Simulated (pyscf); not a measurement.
H₂B–AsH₂ (SMILES B[AsH2]) + AsH₃ (SMILES [AsH3]) → H₂B–AsH–AsH₂ (SMILES B[AsH][AsH2]) + H₂ (SMILES [H][H]), a four-centre exchange (singlet surface; As–H, As–H broken, As–As, H–H formed). PySCF, gas phase, ωB97X-D3(BJ)/def2-SVP geometries. Energies in kcal/mol from the separated reactants.

Small-basis levels: PySCF, no dispersion term, spherical d functions. 

Quick B3LYP/6-31G*+LANL2DZ single points give ΔE‡ = 32.0 kcal/mol and ΔE = +3.7 kcal/mol. What does ωB97M-D3(BJ)/def2-TZVP give, and how far is the quick result from it?

ωB97M-D3(BJ)/def2-TZVP gives ΔE‡ = 28.4 kcal/mol and ΔE = -7.9 kcal/mol. B3LYP/6-31G*+LANL2DZ lies 3.5 kcal/mol over it in the barrier and 11.6 kcal/mol over it in the reaction energy, so on this step it does not hold to within 3.0 kcal/mol. ωB97M-D3(BJ)/def2-TZVP has limits of its own. On the reactant side the descent ends in an adduct with a As–B contact, 21.7 kcal/mol under the separated species and 47.4 kcal/mol under the saddle at ωB97X-D3(BJ)/def2-TZVP. On the product side the descent ends in a loose complex of H₂ with H₂B–AsH–AsH₂ (not fully relaxed), 0.6 kcal/mol under the separated species and 39.4 kcal/mol under the saddle at ωB97X-D3(BJ)/def2-TZVP. At ωB97X-D3(BJ)/def2-TZVP the barrier from the zero used here is 25.7 kcal/mol. H₂B–AsH–AsH₂ is itself closed to a ring by a dative As–B contact, also when apart from H₂. This is the saddle that the search found; another between the same sides may lie lower. In the def2 sets elements up to Kr have no core potential.
